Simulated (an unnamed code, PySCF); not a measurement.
Species: difluoro(methoxy)borane, CH₃BF₂O, net charge 0, singlet state. 
Coordinates optimised at B3LYP-D3(BJ)/def2-TZVP (unnamed code):
```
O
B 1 1.3394
F 2 1.3257 1 119.33
F 2 1.3340 3 117.66 1 -179.99
C 1 1.4285 2 123.18 3 179.98
H 5 1.0893 1 108.31 2 121.60
H 5 1.0894 6 109.19 1 -117.82
H 5 1.0898 6 109.67 7 -120.18
```


Quantity: enthalpy of formation at 298 K (from the atomisation energy, B3LYP-D3(BJ)/def2-TZVP harmonic zero-point and thermal terms from the unnamed code, and the atoms' enthalpies of formation in the G2/97 table, which holds older values for B and Si; no spin-orbit terms, and no core term in the frozen-core levels), in kJ/mol. Valence correlation only, unless marked. UHF or UKS for open shells. Spin-orbit coupling is left out. Non-relativistic unless marked X2C. The coupled-cluster limit lacks core correlation, which all-electron functionals hold. CBS marks a two-point X^-3 extrapolation of the correlation energy; Hartree-Fock from the larger set.

```csv
level,program,enthalpy of formation at 298 K (kJ/mol),minus last row
HF/cc-pVDZ,unnamed code,-93.2,961.9
HF/aug-cc-pVQZ,unnamed code,-184.6,870.5
HF/cc-pVQZ,unnamed code,-184.8,870.3
HF-D3(BJ)/def2-TZVPD,PySCF + dftd3,-263.0,792.1
PBE/def2-TZVPD,unnamed code,-1124.5,-69.4
revPBE-D4/def2-TZVPD,unnamed code + dftd4,-1022.9,32.2
r2SCAN/def2-TZVPD,unnamed code,-1067.5,-12.4
PBE0-D3(BJ)/def2-TZVPD,unnamed code + dftd3,-1049.1,6.0
TPSSh/def2-TZVPD,PySCF,-1014.3,40.8
wB97X/def2-TZVPD,unnamed code,-1039.6,15.5
B2PLYP/def2-TZVPD,unnamed code,-1024.5,30.6
RPA@PBE/cc-pVTZ,unnamed code,-778.8,276.3
MP2/aug-cc-pVTZ,unnamed code,-1105.9,-50.8
SCS-MP2/aug-cc-pVTZ,unnamed code,-1048.7,6.4
CCSD/6-31G*,unnamed code,-796.1,259.0
CCSD/aug-cc-pVDZ,unnamed code,-765.9,289.2
CCSD/cc-pVTZ,unnamed code,-922.9,132.2
CCSD(T)/6-31G,unnamed code,-468.8,586.3
CCSD(T)/cc-pVTZ,unnamed code,-975.0,80.1
X2C-CCSD(T)/cc-pVTZ-DK,unnamed code,-970.9,84.2
"CCSD(T)/CBS(cc-pVTZ,cc-pVQZ)",unnamed code,-1055.1,0.0
```
